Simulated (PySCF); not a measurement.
Which basis set comes closest?

Molecule: `InChI=1S/C4H11P/c1-3-5-4-2/h5H,3-4H2,1-2H3`.

Cartesian coordinates in Å; atom numbers follow the order of the lines, from 1:
```xyz
16

C     2.6083    0.2418   -0.4354
C     1.2640   -0.4698   -0.3830
P     0.0375    0.4096    0.7084
C    -1.5225   -0.4973    0.2465
C    -2.7709    0.1780    0.7958
H     3.0313    0.3761    0.5724
H     3.3379   -0.3268   -1.0322
H     2.5163    1.2411   -0.8901
H     0.8500   -0.6034   -1.3961
H     1.3875   -1.4802    0.0433
H    -0.1657    1.5435   -0.1430
H    -1.4252   -1.5128    0.6674
H    -1.5883   -0.6145   -0.8481
H    -2.7231    0.2808    1.8912
H    -2.8994    1.1880    0.3752
H    -3.6764   -0.3989    0.5523
```

Geometry PBE0-D3(BJ)/def2-SVP throughout; GIAO in PySCF 2.14, gas phase, one conformer, non-relativistic; equivalent atoms averaged; functional PBE0.

Reference values (measured; E. Pretsch, P. Bühlmann, M. Badertscher, Structure Determination of Organic Compounds, 4th ed., Springer 2009): δ(P3) = -55.0 ppm vs 85 % H3PO4. Computed shifts are taken against H3PO4, calculated as an isolated molecule at each level.

Q: How do the basis sets STO-3G, 6-31G, 6-31G*, def2-SVP, 6-311+G(2d,p), def2-TZVP perform against the reference? Times are CPU seconds on 1 thread of an Arm Neoverse V2, shared host.

A: 
| basis set | functions | P3 | abs. error P | core-s |
| --- | --- | --- | --- | --- |
| STO-3G | 40 | -35.4 | 19.6 | 2.8 |
| 6-31G | 71 | -109.9 | 54.9 | 5.5 |
| 6-31G* | 96 | -63.4 | 8.4 | 7.1 |
| def2-SVP | 129 | -68.1 | 13.1 | 9.4 |
| 6-311+G(2d,p) | 209 | -78.1 | 23.1 | 19 |
| def2-TZVP | 227 | -77.0 | 22.0 | 23 |

For 31P the closest is 6-31G* (8.4 ppm) and the furthest 6-31G (54.9 ppm). Where a smaller basis beats a larger one, errors probably cancel. One molecule is a small sample, and vibrational and solvent effects are absent from the calculation.

A small basis that lands close on one nucleus may do so by chance; judge by the trend and by all nuclei.
